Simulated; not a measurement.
A run for the program: R-CCSD(T)/aug-cc-pVDZ on C2H3N (SMILES CC#N) with ghost functions, monomers drawn apart or pushed together.

Input:
```yaml
crystal:
  periodic: [false, false, false]
  atoms:
    - {symbol: C, position_ang: [-0.46503897, 0.48782340, 4.36791701]}
    - {symbol: C, position_ang: [0.17094258, -0.79765279, 4.12996566]}
    - {symbol: N, position_ang: [0.67387199, -1.81279314, 3.93609453]}
    - {symbol: H, position_ang: [0.13552879, 1.08264036, 5.05639653]}
    - {symbol: H, position_ang: [-0.56668820, 1.03061930, 3.42828169]}
    - {symbol: H, position_ang: [-1.45523405, 0.34282055, 4.80035897]}
basis:
  gaussian:
    orbitals: aug-cc-pVDZ
    ghost_atoms:
      - {symbol: C, position_ang: [-0.03104439, 0.42615089, 0.17979373]}
      - {symbol: H, position_ang: [0.13438928, 0.25247475, -0.88241695]}
      - {symbol: H, position_ang: [0.51385174, 1.31955557, 0.48448781]}
      - {symbol: H, position_ang: [-1.09710096, 0.56818331, 0.35652105]}
      - {symbol: H, position_ang: [0.32406797, -0.43201632, 0.74772377]}
magnetization: {spin_polarized: false}
correlation: {method: ccsd_t, electrons: outside_noble_gas}
scf: {lower_state_search: off}
```

**Question.** Give the final energy of this run.

**Answer.** -132.4205 hartree (reference determinant -131.9437, T1 diagnostic 0.012).

**Question.** How many basis functions does it have, and what does it roughly cost on one machine?

**Answer.** 155 functions; about 17 core-seconds (a rough figure).
